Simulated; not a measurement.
**Al₂H (doublet): trial inputs and their diagnosis at angle Al2–Al1–H3 = 143.7°**

2 inputs are run for Al₂H (doublet) as typed; the log has to tell whether the result can be used and what must change.

Computed with an electronic-structure code, Gaussian basis. Level: the settings change from run to run.

24 further runs of the same task are left out: 8 for a known fault of the program, 1 for a mislabelled method, 12 that didn't finish, 3 set aside as unsound or not needed.

### Step 1. The geometry

The geometry derives from a PBE0/def2-TZVP stationary point (not a proven minimum). One angle is set to the value named; bond lengths are kept.

3 atoms, charge 0, spin multiplicity 2.

Atoms are counted from 1 here; the program's logs count them from 0.

Bond lengths: Al1–Al2 2.677 Å, Al1–H3 1.619 Å. Angles: Al2–Al1–H3 143.7°.

### Step 2. Input 1

The input, in.yaml:

```yaml
crystal:
  periodic: [false, false, false]
  atoms:
    - {symbol: Al, position_ang: [-0.446094, 0.000000, 0.335027]}
    - {symbol: Al, position_ang: [0.387788, 0.000000, -2.208718]}
    - {symbol: H, position_ang: [0.058306, 0.000000, 1.873691]}
basis:
  gaussian: {orbitals: 6-31G}
magnetization: {spin_polarized: true, initial_magnetization: 2}
correlation: {method: ccsd_t, electrons: valence}
accuracy: high
scf: {lower_state_search: full}
output: {forces: true}
```

Command:

```bash
dft run in.yaml --threads 1 --pin off --events-out ev --progress --plain --max-ram 2502MiB
```

Log:

```text
Error: a molecule whose nuclei and cores have a total charge of 27 cannot have a net charge of 0 together with 2 unpaired electrons
```

It took 0.03 s on 1 thread of Intel Xeon Platinum 8259CL at 2.50GHz, shared host.

What is wrong: The run was refused. The number of unpaired electrons doesn't fit the electron count. To mend it, make charge and initial_magnetization agree.

### Step 3. Input 2

The input, in.yaml:

```yaml
crystal:
  periodic: [false, false, false]
  atoms:
    - {symbol: Al, position_ang: [-0.446094, 0.000000, 0.335027]}
    - {symbol: Al, position_ang: [0.387788, 0.000000, -2.208718]}
    - {symbol: H, position_ang: [0.058306, 0.000000, 1.873691]}
basis:
  gaussian: {orbitals: def2-SVP}
magnetization: {spin_polarized: false, initial_magnetization: 1}
correlation: {method: sc_nevpt2, electrons: all, active_space: {window: {electrons: 3, orbitals: 3}, places: [1, 2]}}
```

The command is unchanged.

Log:

```text
Error: invalid value for `correlation.active_space`: name one of window, places and ras
```

Wall time 0.03 s (1 thread of Intel Xeon Platinum 8259CL at 2.50GHz, shared host).

What is wrong: The run was refused. The active space is defined twice. Cure: keep one definition.

### Step 4. How the runs ended

```csv
input,level,ended,cause,time
1,CCSD(T) on UHF/6-31G,refused,the number of unpaired electrons doesn't fit the electron count,0.03 s
2,"NEVPT2(3,3)/def2-SVP",refused,the active space is defined twice,0.03 s
```

2 refused.
